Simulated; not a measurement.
Job for the program: R-CCSD(T)/aug-cc-pVQZ on NH3 (SMILES N).

Input:
```yaml
crystal:
  periodic: [false, false, false]
  atoms:
    - {symbol: N, position_ang: [-0.04556400, -0.19027286, -0.09401091]}
    - {symbol: H, position_ang: [-0.95690397, 0.25199283, -0.12779790]}
    - {symbol: H, position_ang: [0.64279284, 0.52738622, -0.29046489]}
    - {symbol: H, position_ang: [-0.00485282, -0.86658747, -0.84794880]}
basis:
  gaussian:
    orbitals: aug-cc-pVQZ
magnetization: {spin_polarized: false}
correlation: {method: ccsd_t, electrons: outside_noble_gas}
scf: {lower_state_search: off}
```

The head of its log:

```
WARN dft: RAYON_NUM_THREADS=1 ignored (pool sized by the plan → 1); use --threads N
Functional definition: HF
these checks for a lower state are left out or cut short: stability, starts, cluster_reference, orbital_swaps, neighbouring_geometries, increment
integrals: 1.07 GiB planned
1276 factors; integrals over basis functions are off by at most 7.3e-4 eV
mean field: 0.53 GiB planned
mean field evaluation 1: about -1527.9169 eV, gradient 3.2e1 eV
mean field evaluation 2: about -1527.9167 eV, gradient 3.2e1 eV
mean field evaluation 4: about -1529.9177 eV, gradient 1.6e0 eV
mean field evaluation 8: about -1529.9299 eV, gradient 7.6e-4 eV
mean field -1529.92991369 eV, -56.2238873044 hartree, gradient 1.0e-6 eV, S^2 0.000000; 0 other end points of the search recorded, 0 dependent functions left out
1 core orbitals not correlated
reference -1529.92991369 eV, -56.2238873044 hartree; 4, 4 occupied and 213, 213 virtual orbitals, 1276 factors
```

Task: What total energy does the run end on?

Result: -56.4957 hartree (reference determinant -56.2239, T1 diagnostic 0.008).
